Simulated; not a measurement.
Cartesian coordinates in Å:
```
C 1.7837 0.0856 0.5563
C 0.4100 -0.1309 1.1710
C -0.7499 0.3012 0.2805
C -0.8802 -0.5234 -0.9868
S -2.3322 -0.1136 -1.9895
H 1.9328 -0.5216 -0.3396
H 2.5763 -0.1763 1.2607
H 1.9252 1.1328 0.2732
H 0.3467 0.4246 2.1121
H 0.2864 -1.1876 1.4360
H -1.6893 0.2335 0.8365
H -0.6285 1.3571 0.0106
H 0.0106 -0.4522 -1.6125
H -1.0123 -1.5811 -0.7399
H -1.9792 1.1517 -2.2686
```

Charge 0, multiplicity 1.

Q: List the PBE/def2-TZVPP orbital energies in eV. (An estimate is asked.)

A: the program gave: Occupied: -2395.50, -269.70, -268.96, -268.95, -268.69, -208.44, -154.62, -154.51, -154.32, -20.32, -18.95, -17.05, -15.40, -14.13, -11.72, -11.26, -10.55, -9.90, -9.73, -9.01, -8.49, -8.03, -7.97, -7.63, -5.44. Lowest empty: -0.39, 0.42, 0.92, 1.15, 1.24, 1.90, 2.32, 2.45.
